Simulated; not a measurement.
# C₃H₂: geometry optimisation

The task: find the minimum of C₃H₂ nearest to the start.

The runs use an electronic-structure code; RKS CAM-B3LYP-D4/def2-SVPD.

### Step 1. The system as given


Atoms are counted from 1 here; the program's logs count them from 0.

Bond lengths: C1–C2 1.430 Å, C1–C3 1.430 Å, C2–C3 1.338 Å, C2–H4 1.097 Å, C3–H5 1.097 Å. Angles: C2–C1–C3 55.8°, C1–C2–C3 62.1°, C1–C2–H4 147.6°, C3–C2–H4 150.3°, C1–C3–C2 62.1°, C1–C3–H5 147.6°, C2–C3–H5 150.3°.

Coordinates:

```mol
C3H2
  3D, bonds by distance, orders not assigned

  5  5  0  0  0  0  0  0  0  0999 V2000
   -0.4048   -0.0754    1.1574 C   0  0
   -0.3695   -0.5218   -0.2006 C   0  0
    0.3927    0.5261    0.1343 C   0  0
   -0.7328   -1.2344   -0.9514 H   0  0
    1.1145    1.3055   -0.1397 H   0  0
  1  2  8  0
  1  3  8  0
  2  3  8  0
  2  4  8  0
  3  5  8  0
M  END
```

### Step 2. Relaxation

File input.yaml:

```yaml
crystal:
  periodic: [false, false, false]
  atoms:
    - { symbol: C, position_ang: [-0.404844, -0.075448, 1.157352] }
    - { symbol: C, position_ang: [-0.369519, -0.521823, -0.20059] }
    - { symbol: C, position_ang: [0.392684, 0.526145, 0.13434] }
    - { symbol: H, position_ang: [-0.732839, -1.234426, -0.951445] }
    - { symbol: H, position_ang: [1.114528, 1.305542, -0.139657] }
basis:
  gaussian: { orbitals: def2-SVPD }
hamiltonian:
  xc: { name: CAM-B3LYP }
  dispersion: d4
output:
  forces: true
relax:
  f_tol: 0.003
  max_steps: 120
```

The run is started by

```console
$ dft run input.yaml --threads 1 --pin off --max-ram 2560MiB --backend cpu --events-out ev --progress --plain --runs-dir out
```

Output:

```text
Warning: RAYON_NUM_THREADS=1 ignored (pool sized by the plan → 1); use --threads N
The last accepted step is kept in <dir> (removed where the run ends without a failure and the disk answers)
Engine: dft, x86_64-unknown-linux-gnu
Functional definition: CAM-B3LYP
  parameter alpha = 0.19
  parameter beta = 0.46
  parameter omega = 0.33/bohr
  parameter ac = 0.81
  exchange = (1 - alpha - beta)*b88_x + beta*b88_x_sr(omega) + alpha*exact_x + beta*exact_x_lr(omega)
  correlation = (1 - ac)*vwn5_c + ac*lyp_c
635 factors; their error is unknown
276 factors; integrals over basis functions are off by at most 1.1e-6 eV
mean field evaluation 1: about -3132.9892 eV, gradient 2.6e1 eV
mean field evaluation 2: about -3133.9276 eV, gradient 1.9e1 eV
mean field evaluation 4: about -3134.9008 eV, gradient 1.3e0 eV
mean field evaluation 8: about -3134.8770 eV, gradient 4.5e-3 eV
mean field -3134.87698377 eV, -115.2046042577 hartree, gradient 2.1e-5 eV, S^2 0.000000; 0 other end points of the search recorded, 0 dependent functions left out
the calculation of the forces begins
reference -3134.87707864 eV, -115.2046077439 hartree; 10, 10 occupied and 66, 66 virtual orbitals, 635 factors
relax step   1: F+E_penalty+E_count = -3134.92640251 eV  Δ(F+E_penalty+E_count) = +0.000e0 eV  max|allowed force component| = 1.061e0 eV/Å  Δτ_max = 0.0000 Å  (29 SCF iters, accepted)
these checks for a lower state are left out or cut short: starts, cluster_reference, orbital_swaps, neighbouring_geometries, increment
635 factors; their error is unknown
276 factors; integrals over basis functions are off by at most 1.1e-6 eV
mean field evaluation 16: about -3134.9226 eV, gradient 3.5e-3 eV
mean field -3134.89537048 eV, -115.2052799567 hartree, gradient 7.0e-6 eV, S^2 0.000000; 0 other end points of the search recorded, 0 dependent functions left out
the calculation of the forces begins
reference -3134.89546474 eV, -115.2052834207 hartree; 10, 10 occupied and 66, 66 virtual orbitals, 635 factors
relax step   2: F+E_penalty+E_count = -3134.94481819 eV  Δ(F+E_penalty+E_count) = -1.842e-2 eV  max|allowed force component| = 4.653e-1 eV/Å  Δτ_max = 0.0127 Å  (35 SCF iters, accepted)
these checks for a lower state are left out or cut short: starts, cluster_reference, orbital_swaps, neighbouring_geometries, increment
635 factors; their error is unknown
276 factors; integrals over basis functions are off by at most 1.1e-6 eV
mean field -3134.89807461 eV, -115.2053793316 hartree, gradient 6.7e-6 eV, S^2 0.000000; 0 other end points of the search recorded, 0 dependent functions left out
the calculation of the forces begins
reference -3134.89816852 eV, -115.2053827828 hartree; 10, 10 occupied and 66, 66 virtual orbitals, 635 factors
relax step   3: F+E_penalty+E_count = -3134.94753490 eV  Δ(F+E_penalty+E_count) = -2.717e-3 eV  max|allowed force component| = 8.887e-3 eV/Å  Δτ_max = 0.0074 Å  (35 SCF iters, accepted)
these checks for a lower state are left out or cut short: starts, cluster_reference, orbital_swaps, neighbouring_geometries, increment
635 factors; their error is unknown
276 factors; integrals over basis functions are off by at most 1.1e-6 eV
mean field evaluation 32: about -3134.8981 eV, gradient 1.5e-4 eV
mean field -3134.89808554 eV, -115.2053797333 hartree, gradient 6.7e-6 eV, S^2 0.000000; 0 other end points of the search recorded, 0 dependent functions left out
the calculation of the forces begins
reference -3134.89817946 eV, -115.2053831847 hartree; 10, 10 occupied and 66, 66 virtual orbitals, 635 factors
relax step   4: F+E_penalty+E_count = -3134.94754519 eV  Δ(F+E_penalty+E_count) = -1.029e-5 eV  max|allowed force component| = 3.928e-3 eV/Å  Δτ_max = 0.0007 Å  (35 SCF iters, accepted)
these checks for a lower state are left out or cut short: starts, cluster_reference, orbital_swaps, neighbouring_geometries, increment
635 factors; their error is unknown
276 factors; integrals over basis functions are off by at most 1.1e-6 eV
mean field -3134.89809040 eV, -115.2053799118 hartree, gradient 6.7e-6 eV, S^2 0.000000; 0 other end points of the search recorded, 0 dependent functions left out
the calculation of the forces begins
reference -3134.89818432 eV, -115.2053833633 hartree; 10, 10 occupied and 66, 66 virtual orbitals, 635 factors
relax step   5: F+E_penalty+E_count = -3134.94754971 eV  Δ(F+E_penalty+E_count) = -4.523e-6 eV  max|allowed force component| = 3.788e-3 eV/Å  Δτ_max = 0.0008 Å  (36 SCF iters, accepted)
these checks for a lower state are left out or cut short: starts, cluster_reference, orbital_swaps, neighbouring_geometries, increment
635 factors; their error is unknown
276 factors; integrals over basis functions are off by at most 1.1e-6 eV
mean field -3134.89809127 eV, -115.2053799438 hartree, gradient 6.7e-6 eV, S^2 0.000000; 0 other end points of the search recorded, 0 dependent functions left out
the calculation of the forces begins
reference -3134.89818519 eV, -115.2053833952 hartree; 10, 10 occupied and 66, 66 virtual orbitals, 635 factors
relax step   6: F+E_penalty+E_count = -3134.94755040 eV  Δ(F+E_penalty+E_count) = -6.914e-7 eV  max|allowed force component| = 5.735e-4 eV/Å  Δτ_max = 0.0002 Å  (35 SCF iters, accepted)
635 factors; their error is unknown
276 factors; integrals over basis functions are off by at most 1.1e-6 eV
mean field evaluation 64: about -3134.8981 eV, gradient 4.2e-3 eV
mean field -3134.89809127 eV, -115.2053799438 hartree, gradient 6.7e-6 eV, S^2 0.000000; 1 other end points of the search recorded, 0 dependent functions left out
the calculation of the forces begins
reference -3134.89818519 eV, -115.2053833952 hartree; 10, 10 occupied and 66, 66 virtual orbitals, 635 factors
Total energy: -3134.94764432 eV, -115.2072009850 hartree
Atom 0 at    -0.399138    -0.074381     1.141033 Å, force    -0.000025    -0.000003     0.000065 eV/Å
Atom 1 at    -0.365970    -0.516588    -0.198023 Å, force     0.000365     0.000552     0.000314 eV/Å
Atom 2 at     0.388534     0.520789     0.133528 Å, force    -0.000453    -0.000574    -0.000043 eV/Å
Atom 3 at    -0.727375    -1.223878    -0.940641 Å, force    -0.000096    -0.000197    -0.000235 eV/Å
Atom 4 at     1.103959     1.294048    -0.135897 Å, force     0.000209     0.000222    -0.000102 eV/Å
Dipole moment:     0.246399     0.045916    -0.704389 e Å
```

Run time: 52 s. Hardware: 1 thread of Intel Xeon at 2.50GHz (Skylake/Cascade Lake), shared host; peak memory 0.13 GiB.

Energy and force along the way:

| step | energy from step 1 (eV) | largest force component (eV/Å) |
| --- | --- | --- |
| 1 | 0.0000 | 1.0609 |
| 2 | -0.0184 | 0.4653 |
| 3 | -0.0211 | 0.0089 |
| 4 | -0.0211 | 0.0039 |
| 5 | -0.0211 | 0.0038 |
| 6 | -0.0211 | 0.0006 |

Bond lengths before and after, largest changes first:

| bond | before (Å) | after (Å) | change (Å) |
| --- | --- | --- | --- |
| C1–C3 | 1.430 | 1.411 | -0.019 |
| C1–C2 | 1.430 | 1.411 | -0.019 |
| C2–C3 | 1.338 | 1.325 | -0.014 |
| C3–H5 | 1.097 | 1.087 | -0.010 |
| C2–H4 | 1.097 | 1.087 | -0.010 |

### Step 3. Outcome

| quantity | value |
| --- | --- |
| energy gained | 0.0211 eV |
| root mean square move | 0.013 Å |
| dipole moment | 3.59 D |

**Reading.** Bond lengths: C1–C2 1.411 Å, C1–C3 1.411 Å, C2–C3 1.325 Å, C2–H4 1.087 Å, C3–H5 1.087 Å. Angles: C2–C1–C3 56.0°, C1–C2–C3 62.0°, C1–C2–H4 147.6°, C3–C2–H4 150.4°, C1–C3–C2 62.0°, C1–C3–H5 147.6°, C2–C3–H5 150.4°. No frequencies were computed here.
